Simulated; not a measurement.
**Structure relaxation of BAu2**

All numbers below come from DFT PBE, scalar-relativistic, plane waves, PAW. Cutoff 420 eV, Γ-centred k mesh, Gaussian smearing, no spin polarisation in the final step.

The start puts BAu2 on the CaC2 structure type (I4/mmm, No. 139), with B in place of Ca, Au in place of C, at a guessed volume.

```
B Au
1.0
    -1.90856    1.90856    3.13024
     1.90856   -1.90856    3.13024
     1.90856    1.90856   -3.13024
B Au
1 2
Direct
  0.00000 0.00000 0.00000
  0.59300 0.59300 0.00000
  0.40700 0.40700 0.00000
```

Cell and atoms relax at zero pressure; the relaxation can't lower the symmetry of the start. After a coarse first stage the cell is made exact in the group found at 0.06 Å.

Energies over the elements count from the elements' standard structures at the same level, with no empirical corrections.

Q: Which crystal results?

A: It keeps I4/mmm (No. 139), but not the shape of the type it started on. Conventional cell: a = 3.845 Å, c = 6.881 Å. B is coordinated by 2 Au at 2.06 Å; Au has 1 B at 2.06 Å.

Space group I4/mmm (No. 139). a = 3.845 Å, b = 3.845 Å, c = 6.881 Å, α = 90.00°, β = 90.00°, γ = 90.00°
| atom | site | symmetry | x | y | z |
| --- | --- | --- | --- | --- | --- |
| B | 2a | 4/mmm | 0.0000 | 0.0000 | 0.0000 |
| Au | 4e | 4mm | 0.5000 | 0.5000 | 0.2008 |

Q: What are its volume, energy, density and gap?

A: The volume per atom is 16.96 Å³, the density is 13.21 g/cm³ and the energy over the elements is 0.86 eV/atom. The gap on the 16×16×16 mesh is 0 eV (a metal).

The final run used a 16×16×16 mesh on its 3-atom cell and 0.10 eV smearing. For metals, differences of a few meV/atom aren't resolved. Spin–orbit coupling is left out. A structure relaxed within its symmetry needn't be a true minimum. The steps took of the order of 2.3 core-minutes in all.